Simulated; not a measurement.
in.yaml

```yaml
crystal:
  periodic: [false, false, false]
  atoms:
    - {symbol: Zr, position_ang: [0.000219, 0.000000, 0.303712]}
    - {symbol: C, position_ang: [-0.002839, 0.000000, -1.884622]}
    - {symbol: H, position_ang: [0.007010, 0.896954, -2.515135]}
    - {symbol: H, position_ang: [0.007010, -0.896954, -2.515135]}
basis:
  gaussian: {orbitals: def2-SVP}
magnetization: {spin_polarized: false, initial_magnetization: 6}
correlation: {method: sc_nevpt2, electrons: outside_noble_gas}
output: {forces: true}
```

```sh
$ dft run in.yaml --threads 1 --pin off --events-out ev --progress --plain --max-ram 2393MiB
```

Task: What does the program do with this input?

Result: Refused. The input was made wrong on purpose (method needs an active space), so the run isn't a sound calculation of what was asked.
```
Error: this correlation method needs an active space: name one as the reference
```

Time and hardware: the CCSD(T)/def2-SVP run behind this (4 atoms in its input) lasted 0.03 s of wall time on one thread of Arm Neoverse V1. The host was shared, and the program was a development build.
